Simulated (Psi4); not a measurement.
# M06-2X/6-31G(d) (spherical functions, sweep point 8) run of BH2Cl (SMILES [H]B([H])Cl)

Aim: the vertical ionisation energy of BH2Cl at M06-2X/6-31G* (spherical functions, sweep point 8), from 2 runs. 

Program for the calculation: Psi4 1.11.

2 further runs of the same task are left out: 2 set aside as unsound or not needed.

**1. The molecule**

BH2Cl has 4 atoms, charge 0, and is taken as a singlet. SMILES: `[H]B([H])Cl`. The shape is that of a GFN2-xTB optimisation.

Bond lengths: B1–Cl4 1.673 Å, B1–H2 1.172 Å, B1–H3 1.172 Å. Angles: H2–B1–Cl4 119.1°, H3–B1–Cl4 119.0°, H2–B1–H3 121.9°.

**2. A single-point energy at M06-2X/6-31G(d) (spherical functions, sweep point 8)**

input.in

```
memory 1600 MB

molecule {
  0 1
  B      0.069310     0.114420    -0.000410
  H      1.240090     0.070720     0.015540
  H     -0.512130     1.131590    -0.018950
  Cl    -0.797280    -1.316740     0.003830
  units angstrom
  symmetry c1
}

set {
  basis 6-31G*
  puream true
  scf_type pk
  dft_radial_points 99
  dft_spherical_points 590
}

e_tot = energy('m06-2x')
```

Command:

```sh
$ psi4 -i input.in -o input.out -n 1
```

input.out:

```text
[...]
  Running in c1 symmetry.
[...]
  Nuclear repulsion =   38.958045577157094
[...]
  Multiplicity = 1
[...]
  Nalpha       = 12
  Nbeta        = 12
[...]
    Number of basis functions: 36
[...]
   @RKS iter   1:  -486.19423432261760   -2.79321e-01   3.68842e-03 ADIIS/DIIS
[...]
   @RKS iter   7:  -486.20813616462937   -3.64771e-08   8.39418e-07 DIIS
[...]
    Orbital Energies [Eh]
    ---------------------
    Doubly Occupied:
       1A   -102.651943     2A     -9.819424     3A     -7.539164
       4A     -7.536728     5A     -7.534389     6A     -7.089531
       7A     -0.956183     8A     -0.597092     9A     -0.480106
      10A     -0.466542    11A     -0.425692    12A     -0.360442
[...]
  @RKS Final Energy:  -486.20813616462937
   => Energetics <=
    Nuclear Repulsion Energy =             38.9580455771570939
    One-Electron Energy =                -746.7290559780662988
    Two-Electron Energy =                 237.2444653558870868
    DFT Exchange-Correlation Energy =     -15.6815911196072886
    Empirical Dispersion Energy =           0.0000000000000000
    VV10 Nonlocal Energy =                  0.0000000000000000
    Total Energy =                       -486.2081361646293658
[...]
 Multipole Moments:
 ------------------------------------------------------------------------------------
     Multipole            Electronic (a.u.)      Nuclear  (a.u.)        Total (a.u.)
 ------------------------------------------------------------------------------------
 L = 1.  Multiply by 2.5417464519 to convert [e a0] to [Debye]
 Dipole X            :         -1.2376585            1.3494151            0.1117566
 Dipole Y            :         -2.0442136            2.2287107            0.1844971
 Dipole Z            :          0.0057119           -0.0063272           -0.0006154
 Magnitude           :                                                    0.2157061
[...]
```

Run time: 3.6 s. Hardware: 1 thread of AMD EPYC 9R45 (Zen 5), shared host; peak memory 0.74 GiB.

**3. The doublet cation, same level**

input.in

```
memory 1600 mb

molecule {
  1 2
  B      0.069310     0.114420    -0.000410
  H      1.240090     0.070720     0.015540
  H     -0.512130     1.131590    -0.018950
  Cl    -0.797280    -1.316740     0.003830
  symmetry c1
}

set basis 6-31G*
set reference uks
set puream true
set scf_type pk
set dft_radial_points 99
set dft_spherical_points 590
set maxiter 150

energy('m06-2x')
```

Command:

```sh
$ psi4 -i input.in -o input.out -n 1
```

input.out:

```text
[...]
  Running in c1 symmetry.
[...]
  Nuclear repulsion =   38.958045577157094
[...]
  Multiplicity = 2
[...]
  Nalpha       = 12
  Nbeta        = 11
[...]
    Number of basis functions: 36
[...]
   @UKS iter   1:  -485.77155017473444    1.43364e-01   3.70495e-03 DIIS/ADIIS
[...]
   @UKS iter   9:  -485.78649321416702   -2.90800e-08   5.07137e-07 DIIS
[...]
   @S^2 Observed:                7.556007346E-01
[...]
    Orbital Energies [Eh]
    ---------------------
    Alpha Occupied:
       1A   -103.013273     2A    -10.173549     3A     -7.901306
       4A     -7.890872     5A     -7.887895     6A     -7.395052
       7A     -1.293447     8A     -0.908521     9A     -0.805210
      10A     -0.778179    11A     -0.738555    12A     -0.692146
    Alpha Virtual:
      13A     -0.286338    14A     -0.108112    15A     -0.035374
      16A     -0.021529    17A      0.090872    18A      0.172112
      19A      0.172180    20A      0.194981    21A      0.233744
      22A      0.249625    23A      0.271762    24A      0.460457
      25A      0.515548    26A      0.561137    27A      0.568308
[...]
  @UKS Final Energy:  -485.78649321416702
   => Energetics <=
    Nuclear Repulsion Energy =             38.9580455771570939
    One-Electron Energy =                -738.8883121123541287
    Two-Electron Energy =                 229.6441833761556950
    DFT Exchange-Correlation Energy =     -15.5004100551257213
    Empirical Dispersion Energy =           0.0000000000000000
    VV10 Nonlocal Energy =                  0.0000000000000000
    Total Energy =                       -485.7864932141670238
[...]
 Multipole Moments:
 ------------------------------------------------------------------------------------
     Multipole            Electronic (a.u.)      Nuclear  (a.u.)        Total (a.u.)
 ------------------------------------------------------------------------------------
 L = 1.  Multiply by 2.5417464519 to convert [e a0] to [Debye]
 Dipole X            :         -0.8039511            1.3494151            0.5454640
 Dipole Y            :         -1.3277837            2.2287107            0.9009270
 Dipole Z            :          0.0036557           -0.0063272           -0.0026715
 Magnitude           :                                                    1.0531893
[...]
```

It took 6.6 s on 1 thread of AMD EPYC 9R45 (Zen 5), shared host; peak memory 0.75 GiB.

**4. Results**

Level: M06-2X/6-31G* (spherical functions, sweep point 8).

| quantity | value |
| --- | --- |
| singlet BH2Cl: total energy | -486.20814 Eh |
| singlet BH2Cl: dipole moment | 0.55 D |
| singlet BH2Cl: HOMO energy | -9.81 eV |
| singlet BH2Cl: LUMO energy | -0.38 eV |
| singlet BH2Cl: HOMO–LUMO gap | 9.43 eV |
| doublet cation: total energy | -485.78649 Eh |
| doublet cation: HOMO energy (highest over α and β) | -18.83 eV |
| doublet cation: LUMO energy (lowest over α and β) | -13.20 eV |
| doublet cation: ⟨S²⟩ | 0.756 |
| vertical ionisation energy (to the doublet cation) | 11.473 eV |

In words: Removing an electron at fixed nuclei costs 11.47 eV (265 kcal/mol). The negative HOMO energy of the first species, 9.81 eV, lies 1.67 eV below that difference.
